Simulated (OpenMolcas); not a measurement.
**BH (SMILES [BH]): a chain of runs**

Aim: a single-point energy (UHF/6-31G), then the energy (CASSCF(2,2)/6-31G), then a single-point energy (CASPT2(2,2)/6-31G), then a single-point energy (SC-NEVPT2(2,2)/6-31G), then the energy (MRCI(2,2)/6-31G) of BH. 

Program for the calculation: OpenMolcas 26.06.

**1. The system as given**

BH: 2 atoms, total charge 0, spin state singlet. SMILES: `[BH]`. The B1–H2 distance was set to 1.540 Å, away from the relaxed value.

Bond lengths: B1–H2 1.540 Å.

**2. A single-point energy at UHF/6-31G (run 1)**

File step1.input:

```
* BH Hartree-Fock
>>> EXPORT MOLCAS_PRINT=2

&GATEWAY
  BasLib = $CurrDir
  Coord
  2
  angstrom
  B        0.000000       0.000000      -0.308100
  H        0.000000       0.000000       1.232400
  Basis = 6-31G
  Group = NoSym

&SEWARD

&SCF
  UHF
  Scramble = 0.25
  PrOrbitals = 1 1
```

The basis set 6-31G is read from a file made from the Basis Set Exchange's data (not shown).

Run with:

```console
export MOLCAS_MEM=1860
pymolcas step1.input > step1.log
```

The program printed:

```text
--- Start Module: gateway ---
[...]
--- Stop Module: gateway /rc=_RC_ALL_IS_WELL_ ---
--- Start Module: seward ---
[...]
      Basis functions           11
--- Stop Module: seward /rc=_RC_ALL_IS_WELL_ ---
--- Start Module: scf ---
[...]
       Convergence after  23 Iterations
[...]
::    Total SCF energy                                -25.0915690761
[...]
      Total spin, S                                     0.2829711871
[...]
      Total electronic charge=    6.000000
      Total            charge=   -0.000000
[...]
      Dipole Moment (debye):
      Origin of the operator (angstrom)=    0.0000    0.0000   -0.1789
                   X= -2.3700E-06               Y=  1.2310E-06               Z=  1.3331E-01           Total=  1.3331E-01
      Quadrupole Moment (debye*angstrom):
[...]
--- Stop Module: scf /rc=_RC_ALL_IS_WELL_ ---
[...]
```

Wall time 2.5 s (1 thread of Intel Xeon Platinum 8259CL at 2.50GHz (Skylake/Cascade Lake), shared host); peak memory 0.37 GiB.

**3. The energy at CASSCF(2,2)/6-31G (run 2)**

File step2.input:

```
&GATEWAY
  BasLib
  $CurrDir
  Coord
  2
  angstrom
  B        0.000000       0.000000      -0.308100
  H        0.000000       0.000000       1.232400
  Basis
  6-31G
  Group
  NoSym

&SEWARD

&RASSCF
  FileOrb
  $CurrDir/step1.UnaOrb
  Spin
  1
  Nactel
  2 0 0
  Inactive
  2
  Ras2
  2
  OrbListing
  Nothing
  OrbAppear
  Compact
```

The basis set 6-31G is read from a file made from the Basis Set Exchange's data (not shown).

Run with:

```console
export MOLCAS_MEM=1860
pymolcas step2.input > step2.log
```

The program printed:

```text
--- Start Module: gateway ---
[...]
--- Stop Module: gateway /rc=_RC_ALL_IS_WELL_ ---
--- Start Module: seward ---
[...]
      Basis functions           11
--- Stop Module: seward /rc=_RC_ALL_IS_WELL_ ---
--- Start Module: rasscf ---
[...]
      Number of active orbitals                  2
[...]
      Spin quantum number                      0.0
[...]
      Active orbitals                            2
[...]
      Number of CSFs                             3
[...]
      Number of root(s) required                 1
[...]
      Convergence after 11 iterations
[...]
      printout of CI-coefficients larger than  0.05 for root  1
      energy=     -25.106414
      conf/sym  11     Coeff  Weight
             1  20   0.98097 0.96230
             3  02  -0.19415 0.03770
      Natural orbitals and occupation numbers for root  1
      sym 1:   1.924609   0.075391
      ************************************************************************************************************************
      *                                                    Final results                                                     *
[...]
::    RASSCF root number  1 Total energy:    -25.10641382
[...]
      Total electronic charge=    6.000000
      Total            charge=   -0.000000
[...]
      Dipole Moment (debye):
      Origin of the operator (angstrom)=    0.0000    0.0000   -0.1789
                   X=  2.0398E-06               Y= -9.3273E-08               Z=  1.4946E-01           Total=  1.4946E-01
      Quadrupole Moment (debye*angstrom):
[...]
--- Stop Module: rasscf /rc=_RC_ALL_IS_WELL_ ---
[...]
```

Wall time 2.5 s (1 thread of Intel Xeon Platinum 8259CL at 2.50GHz (Skylake/Cascade Lake), shared host); peak memory 0.37 GiB.

**4. A single-point energy at CASPT2(2,2)/6-31G (run 3)**

File step3.inp:

```
* BH CASPT2

&gateway
  baslib=$CurrDir
  coord
  2
  angstrom
  B        0.000000       0.000000      -0.308100
  H        0.000000       0.000000       1.232400
  basis=6-31G
  group=NoSym

&seward

&rasscf
  fileorb=$CurrDir/step2.RasOrb
  spin=1
  nactel=2 0 0
  inactive=2
  ras2=2
  orblisting=Nothing
  orbappear=Compact

&caspt2
  imaginary=0.1
  frozen=1
```

The basis set 6-31G is read from a file made from the Basis Set Exchange's data (not shown).

Run with:

```console
export MOLCAS_MEM=1860
pymolcas step3.inp > step3.log
```

The program printed:

```text
--- Start Module: gateway ---
[...]
--- Stop Module: gateway /rc=_RC_ALL_IS_WELL_ ---
[...]
      Basis functions           11
[...]
--- Start Module: rasscf ---
[...]
      Number of active orbitals                  2
[...]
      Spin quantum number                      0.0
[...]
      Active orbitals                            2
[...]
      Number of CSFs                             3
[...]
      Number of root(s) required                 1
[...]
      Convergence after  4 iterations
[...]
      printout of CI-coefficients larger than  0.05 for root  1
      energy=     -25.106414
      conf/sym  11     Coeff  Weight
             1  20   0.98097 0.96230
             3  02  -0.19415 0.03770
      Natural orbitals and occupation numbers for root  1
      sym 1:   1.924609   0.075391
      ************************************************************************************************************************
      *                                                    Final results                                                     *
[...]
::    RASSCF root number  1 Total energy:    -25.10641382
[...]
      Total electronic charge=    6.000000
      Total            charge=   -0.000000
[...]
      Dipole Moment (debye):
      Origin of the operator (angstrom)=    0.0000    0.0000   -0.1789
                   X=  5.6954E-07               Y= -2.5612E-08               Z=  1.4946E-01           Total=  1.4946E-01
      Quadrupole Moment (debye*angstrom):
[...]
--- Stop Module: rasscf /rc=_RC_ALL_IS_WELL_ ---
--- Start Module: caspt2 ---
[...]
 ###    WARNING: User changed nr of frozen orbitals.                         ###
 ###############################################################################
[...]
      E2 (Variational):          -0.0316886071
      Total energy:             -25.1381024310
[...]
      Reference weight:           0.98104
[...]
::    CASPT2 Root  1     Total energy:    -25.13810243
[...]
--- Stop Module: caspt2 /rc=_RC_ALL_IS_WELL_ ---
[...]
```

Run time: 2.9 s. Hardware: 1 thread of Intel Xeon Platinum 8259CL at 2.50GHz (Skylake/Cascade Lake), shared host; peak memory 0.37 GiB.

**5. A single-point energy at SC-NEVPT2(2,2)/6-31G (run 4)**

File step4.inp:

```
* BH NEVPT2

&GATEWAY
 BasLib=$CurrDir
 Coord
 2
 angstrom
 B        0.000000       0.000000      -0.308100
 H        0.000000       0.000000       1.232400
 Basis=6-31G
 Group=NoSym

&SEWARD

&RASSCF
 FileOrb=$CurrDir/step2.RasOrb
 Spin=1
 Nactel=2 0 0
 Inactive=2
 Ras2=2
 OrbListing=Nothing
 OrbAppear=Compact

&CASPT2
 SC-NEVPT2
 Frozen=1
```

The basis set 6-31G is read from a file made from the Basis Set Exchange's data (not shown).

Run with:

```console
export MOLCAS_MEM=1860
pymolcas step4.inp > step4.log
```

The program printed:

```text
--- Start Module: gateway ---
[...]
--- Stop Module: gateway /rc=_RC_ALL_IS_WELL_ ---
[...]
      Basis functions           11
[...]
--- Start Module: rasscf ---
[...]
      Number of active orbitals                  2
[...]
      Spin quantum number                      0.0
[...]
      Active orbitals                            2
[...]
      Number of CSFs                             3
[...]
      Number of root(s) required                 1
[...]
      Convergence after  4 iterations
[...]
      printout of CI-coefficients larger than  0.05 for root  1
      energy=     -25.106414
      conf/sym  11     Coeff  Weight
             1  20   0.98097 0.96230
             3  02  -0.19415 0.03770
      Natural orbitals and occupation numbers for root  1
      sym 1:   1.924609   0.075391
      ************************************************************************************************************************
      *                                                    Final results                                                     *
[...]
::    RASSCF root number  1 Total energy:    -25.10641382
[...]
      Total electronic charge=    6.000000
      Total            charge=   -0.000000
[...]
      Dipole Moment (debye):
      Origin of the operator (angstrom)=    0.0000    0.0000   -0.1789
                   X=  5.6954E-07               Y= -2.5612E-08               Z=  1.4946E-01           Total=  1.4946E-01
      Quadrupole Moment (debye*angstrom):
[...]
--- Stop Module: rasscf /rc=_RC_ALL_IS_WELL_ ---
--- Start Module: caspt2 ---
[...]
 ###    WARNING: User changed nr of frozen orbitals.                         ###
 ###############################################################################
[...]
      E2 (Variational):          -0.0287494236
[...]
      E2 (Variational):          -0.0287494175
      Total energy:             -25.1351632414
[...]
      Reference weight:           0.98474
[...]
::    SC-NEVPT2 Root  1     Total energy:    -25.13516324
[...]
--- Stop Module: caspt2 /rc=_RC_ALL_IS_WELL_ ---
[...]
```

Run time: 2.5 s. Hardware: 1 thread of Intel Xeon Platinum 8259CL at 2.50GHz (Skylake/Cascade Lake), shared host; peak memory 0.37 GiB.

**6. The energy at MRCI(2,2)/6-31G (run 5)**

File step5.input:

```
* BH MRCI
>>> EXPORT MOLCAS_PRINT=2
&GATEWAY
BASLIB=$CurrDir
COORD
2
angstrom
B        0.000000       0.000000      -0.308100
H        0.000000       0.000000       1.232400
BASIS=6-31G
GROUP=NoSym
&SEWARD
&RASSCF
FILEORB=$CurrDir/step2.RasOrb
SPIN=1
NACTEL=2 0 0
INACTIVE=2
RAS2=2
ORBLISTING=Nothing
ORBAPPEAR=Compact
&MOTRA
LUMORB
FROZEN=1
&GUGA
ELECTRONS=4
SPIN=1
INACTIVE=1
ACTIVE=2
CIALL=1
&MRCI
SDCI
```

The basis set 6-31G is read from a file made from the Basis Set Exchange's data (not shown).

Run with:

```console
export MOLCAS_MEM=1860
pymolcas step5.input > step5.log
```

The program printed:

```text
--- Start Module: gateway ---
[...]
--- Stop Module: gateway /rc=_RC_ALL_IS_WELL_ ---
[...]
      Basis functions           11
[...]
      Number of active orbitals                  2
[...]
      Spin quantum number                      0.0
[...]
      Active orbitals                            2
[...]
      Number of CSFs                             3
[...]
      Number of root(s) required                 1
[...]
      Convergence after  4 iterations
[...]
      printout of CI-coefficients larger than  0.05 for root  1
      energy=     -25.106414
      conf/sym  11     Coeff  Weight
             1  20   0.98097 0.96230
             3  02  -0.19415 0.03770
      Natural orbitals and occupation numbers for root  1
      sym 1:   1.924609   0.075391
      ************************************************************************************************************************
      *                                                    Final results                                                     *
[...]
::    RASSCF root number  1 Total energy:    -25.10641382
[...]
      Dipole Moment (debye):
      Origin of the operator (angstrom)=    0.0000    0.0000   -0.1789
                   X=  5.6954E-07               Y= -2.5612E-08               Z=  1.4946E-01           Total=  1.4946E-01
      Quadrupole Moment (debye*angstrom):
[...]
      *** WARNING: Default frozen orbitals is overwritten by user input.
      *** Default values:   1
[...]
--- Start Module: guga ---
[...]
--- Stop Module: guga /rc=_RC_ALL_IS_WELL_ ---
--- Start Module: mrci ---
[...]
       (But an ACPF correction will be computed)
       USE THE DEFAULT ACPF G-VALUE GFAC=  0.50000000000000000
[...]
                      CI ENERGY:   -25.15650106
[...]
                ACPF CORRECTION:    -0.00147259
[...]
      Total electronic charge=    6.000000
      Total            charge=   -0.000000
[...]
     ACPF CORRECTION:     -0.00147259
[...]
  CI State   1     Total energy:    -25.15650106     QDav:     -0.00303440     QACPF:     -0.00147259
[...]
--- Stop Module: mrci /rc=_RC_ALL_IS_WELL_ ---
[...]
```

It took 2.8 s on 1 thread of Intel Xeon Platinum 8259CL at 2.50GHz (Skylake/Cascade Lake), shared host; peak memory 0.37 GiB.

**7. Results**

| quantity | value |
| --- | --- |
| run 1, UHF/6-31G: total energy | -25.09157 Eh |
| run 1, UHF/6-31G: dipole moment | 0.13 D |
| run 1, UHF/6-31G: HOMO energy | -9.65 eV |
| run 1, UHF/6-31G: LUMO energy | 1.97 eV |
| run 1, UHF/6-31G: HOMO–LUMO gap | 11.62 eV |
| run 1, UHF/6-31G: ⟨S²⟩ | 0.363 |
| run 2, CASSCF(2,2)/6-31G: total energy | -25.10641 Eh |
| run 2, CASSCF(2,2)/6-31G: dipole moment (CASSCF density) | 0.15 D |
| run 3, CASPT2(2,2)/6-31G: total energy | -25.13810 Eh |
| run 3, CASPT2(2,2)/6-31G: dipole moment (CASSCF density) | 0.15 D |
| run 4, SC-NEVPT2(2,2)/6-31G: total energy | -25.13516 Eh |
| run 4, SC-NEVPT2(2,2)/6-31G: dipole moment (CASSCF density) | 0.15 D |
| run 5, MRCI(2,2)/6-31G: total energy | -25.15650 Eh |
| run 5, MRCI(2,2)/6-31G: dipole moment (CASSCF density) | 0.15 D |

In words: ⟨S²⟩ (run 1, UHF/6-31G) is 0.36 where a pure singlet has 0.00: the reference is spin-contaminated.
